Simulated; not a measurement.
A nudged elastic band was laid between two geometries of AlClFH (4 atoms, charge 0, multiplicity 1).

All numbers below come from an electronic-structure code, RKS B3LYP-D4/def2-TZVP.

```
movable images  : 9
climbing image  : yes
spring          : 5.0 eV/Å²
optimiser       : quadratic models (default)
start path      : through a guess of the saddle point
force threshold : 0.03 eV/Å
iteration limit : 60
end points      : relaxed
```

Image 0:

```xyz
4
Properties=species:S:1:pos:R:3
Al 0.477 0.000 0.139
Cl 0.783 0.000 2.204
H 1.652 0.000 -0.881
F -1.077 0.000 -0.404
```

Image 10:

```xyz
4
Properties=species:S:1:pos:R:3
Al -0.776 0.000 -1.235
Cl 1.563 0.000 1.316
H 2.744 0.000 0.812
F -1.695 0.000 0.165
```

Task: What changes between the two ends?

Result: Bonds broken: Al1–Cl2, Al1–H3. Bonds formed: Cl2–H3. AlClFH becomes AlF + ClH.

Task: Give the energies along the band, and the barrier.

Result: It converged. The highest image is number 4 of 0 to 10, 286.5 kJ/mol above the first end and 90.1 kJ/mol above the last; the last end lies 196.4 kJ/mol above the first. Neighbouring images differ by up to 1.3 eV, so the band resolves the path poorly. A vibrational analysis at the climbing image gives one clearly imaginary mode, 1063i cm⁻¹: a first-order saddle point. The orbitals stay closed-shell, which can raise the energy where a bond breaks towards radicals; this wasn't checked here.

| image | path coordinate (Å) | energy (kJ/mol) | Al1–Cl2 (Å) | Al1–H3 (Å) | Cl2–H3 (Å) |
| --- | --- | --- | --- | --- | --- |
| 0 | 0.00 | 0.0 | 2.09 | 1.56 | 3.21 |
| 1 | 0.38 | 21.8 | 2.08 | 1.55 | 2.83 |
| 2 | 0.76 | 93.7 | 2.13 | 1.54 | 2.41 |
| 3 | 1.14 | 215.6 | 2.28 | 1.57 | 2.03 |
| 4 | 1.53 | 286.5 | 2.52 | 1.69 | 1.68 |
| 5 | 1.88 | 243.3 | 2.76 | 1.99 | 1.38 |
| 6 | 2.24 | 209.5 | 3.16 | 2.39 | 1.30 |
| 7 | 2.59 | 201.4 | 3.45 | 2.85 | 1.29 |
| 8 | 2.95 | 198.5 | 3.47 | 3.28 | 1.28 |
| 9 | 3.31 | 196.8 | 3.45 | 3.69 | 1.28 |
| 10 | 3.66 | 196.4 | 3.46 | 4.07 | 1.28 |

Task: What is the geometry of the highest image?

Result: 
```xyz
4
Properties=species:S:1:pos:R:3
Al 0.234 0.000 -0.520
Cl 1.244 0.000 1.785
H 1.771 0.000 0.191
F -1.413 0.000 -0.397
```

The band took 15 iterations and of the order of 6 core-minutes.

Time of the run: 100 s on 4 threads of Arm Neoverse V1, on a shared host, peak memory 0.22 GiB.
